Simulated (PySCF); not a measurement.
# CCSDT/STO-6G run of SiH3F (SiFH3)

What is the energy change on altering one bond length of SiH3F (SiFH3) at CCSDT/STO-6G? The job is set up through a Python script.

The results are computed with PySCF 2.14.0.

10 further runs of the same task are left out: 1 that didn't finish, 9 set aside as unsound or not needed.

## 1. The system as given

The species is SiH3F (5 atoms), meant as a singlet with charge 0. SMILES: `[H][Si]([H])([H])F`. The coordinates come from a GFN2-xTB relaxation.

Bond lengths: Si1–F2 1.606 Å, Si1–H3 1.454 Å, Si1–H4 1.454 Å, Si1–H5 1.454 Å. Angles: F2–Si1–H3 105.1°, F2–Si1–H4 105.2°, F2–Si1–H5 105.1°, H3–Si1–H4 113.4°, H3–Si1–H5 113.5°, H4–Si1–H5 113.4°.

## 2. The energy at CCSDT/STO-6G

calc.py

```python
from pyscf import gto, scf, cc

mol = gto.Mole()
mol.atom = '''
Si    -0.001323     0.002287    -0.176859
F      0.020522    -0.036169     2.857228
H      2.646127     0.020844    -0.911264
H     -1.340345     2.303425    -0.856764
H     -1.324981    -2.290386    -0.912341
'''
mol.max_memory = 1860
mol.basis = 'sto-6g'
mol.unit = 'bohr'
mol.spin = 0
mol.verbose = 4
mol.build()

mf = scf.RHF(mol)
mf.conv_tol = 1e-10
mf.kernel()
if not mf.converged:
    mf = mf.newton().run(mf.mo_coeff, mf.mo_occ)

mycc = cc.CCSDT(mf, frozen=6)
mycc.kernel()
e_tot = mycc.e_tot
print('E(%s) = %.9f' % ('CCSDT', e_tot))
```

On the command line:

```console
$ OMP_NUM_THREADS=1 python calc.py
```

Standard output:

```text
PySCF version 2.14.0

[... 53 lines left out ...]
converged SCF energy = -388.61014853779
[... 16 lines left out ...]
WARN: A large `blksize` is being used, which may cause large memory consumption
[... 13 lines left out ...]
Init t2, MP2 energy = -388.663989764516  E_corr(MP2) -0.053841226726
[... 13 lines left out ...]
RCCSDT converged
[... 3 lines left out ...]
E(CCSDT) = -388.687463981
```

It took 1.1 s on 1 thread of Arm Neoverse V1, shared host; peak memory 0.1 GiB.

## 3. The distorted shape

run.py

```python
from pyscf import gto, scf, cc

mol = gto.Mole()
mol.atom = '''
Si       1.260100       2.185007       0.606964
F        1.271660       2.164657       2.212534
H        2.661070       2.194827       0.218334
H        0.551520       3.402717       0.247174
H       -0.701150      -1.212020      -0.482790
'''
mol.max_memory = 1860
mol.spin = 0
mol.basis = 'sto-6g'
mol.verbose = 3
mol.charge = 0
mol.build()

hf = scf.RHF(mol)
hf.conv_tol = 1e-10
hf.kernel()
if not hf.converged:
    hf = hf.newton().run(hf.mo_coeff, hf.mo_occ)

mycc = cc.CCSDT(hf, frozen=6)
mycc.kernel()
energy = mycc.e_tot
print(f'total energy: {energy:.8f} hartree')
```

On the command line:

```console
$ OMP_NUM_THREADS=1 python run.py
```

Standard output:

```text
converged SCF energy = -388.219657649946
_make_eris_incore_RCCSDT

WARN: A large `blksize` is being used, which may cause large memory consumption
      for storing contraction intermediates. If memory is sufficient, consider using
      `pyscf.cc.rccsdt_highm.RCCSDT` instead.

RCCSDT converged
E(RCCSDT) = -388.5073617532653   E_corr = -0.2877041033196515
E_corr(same-spin) = -0.00679423589517343
E_corr(oppo-spin) = -0.280909867424478
total energy: -388.50736175 hartree
```

Run time: 1.2 s. Hardware: 1 thread of Arm Neoverse V1, shared host; peak memory 0.1 GiB.

## 4. Results

Level: CCSDT/STO-6G, 6 core orbitals frozen.

```
                                                          quantity          value
                                         first shape: total energy  -388.68746 Eh
                 first shape: dipole moment (Hartree–Fock density)         1.46 D
                  first shape: HOMO energy (Hartree–Fock orbitals)      -10.54 eV
                  first shape: LUMO energy (Hartree–Fock orbitals)       12.70 eV
                first shape: HOMO–LUMO gap (Hartree–Fock orbitals)       23.25 eV
          first shape: correlation energy (6 core orbitals frozen)      -77.3 mEh
                                        first shape: T1 diagnostic          0.008
                                     distorted shape: total energy  -388.50736 Eh
             distorted shape: dipole moment (Hartree–Fock density)         2.39 D
              distorted shape: HOMO energy (Hartree–Fock orbitals)       -3.17 eV
              distorted shape: LUMO energy (Hartree–Fock orbitals)        1.01 eV
            distorted shape: HOMO–LUMO gap (Hartree–Fock orbitals)        4.18 eV
      distorted shape: correlation energy (6 core orbitals frozen)     -287.7 mEh
                                    distorted shape: T1 diagnostic          0.042
energy change with the Si1–H5 bond stretched from 1.454 to 4.071 Å       4.901 eV
```

In words: With the Si1–H5 bond stretched from 1.454 to 4.071 Å the energy rises by 4.90 eV (473 kJ/mol). The first shape isn't relaxed at this level, so the change isn't measured from a minimum. The minimal basis adds a large error of its own. Mulliken charges (first shape) of the mean-field density run from -0.36 on F2 to +0.87 on Si1; they depend strongly on the basis. The T1 diagnostic (distorted shape) of 0.042 is above the customary mark for such species, so a single reference may not serve. Mulliken charges (distorted shape) of the mean-field density run from -0.32 on F2 to +0.78 on Si1; they depend strongly on the basis.
